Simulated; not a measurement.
Elastic constant C33 of A-type hexagonal La2O3 at several levels of theory

No measured value is used here.

```tsv
level (code)	value (GPa)	cell (Å³/atom)
LDA	138	15.54
PBE	129	16.64
PBEsol	133	15.96
r²SCAN	134	16.43
```

Each level is taken at its own relaxed cell. Cutoffs differ between the levels. The program's density-functional and Hartree–Fock values are scalar-relativistic unless marked +SOC, with PAW data made under PBE.

The program is a quantum-chemistry and plane-wave code.
